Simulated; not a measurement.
Program: an electronic-structure code.

The input (input.yaml):

```yaml
crystal:
  periodic: [false, false, false]
  atoms:
    - { symbol: Cl, position_ang: [-0.257756, -0.168722, -2.546771] }
    - { symbol: H, position_ang: [0.239472, 0.18786, -1.473113] }
    - { symbol: S, position_ang: [0.606717, 0.240154, 1.104666] }
    - { symbol: H, position_ang: [0.13954, -1.018548, 1.370102] }
    - { symbol: H, position_ang: [-0.414585, 0.972962, 1.693192] }
magnetization:
  spin_polarized: true
  initial_magnetization: 1
basis:
  gaussian: { orbitals: "6-31G*" }
hamiltonian:
  xc: revpbe
  dispersion: d4
md:
  timestep: 0.25
  n_steps: 25
  ensemble: nvt_nose_hoover
  temperature: 300.0
  initial_velocities: maxwell_boltzmann
  seed: 819928
  nose_hoover: { tau: 20.0, chain_length: 5 }
```

Run as:

```bash
$ dft run input.yaml --threads 1 --pin off --max-ram 2048MiB --backend cpu --events-out ev --progress --plain --runs-dir out
```

**Question.** What does the program answer?

**Answer.** The input was rejected before any iteration.

```
Error: a molecule whose nuclei and cores have a total charge of 36 cannot have a net charge of 0 together with 1 unpaired electrons
```

Time and hardware: the revPBE-D4/6-31G* dynamics run behind this (5 atoms in its input) lasted 0.03 s of wall time on one thread of Intel Xeon Platinum 8259CL (Skylake/Cascade Lake). The host was shared, and the program was a development build.
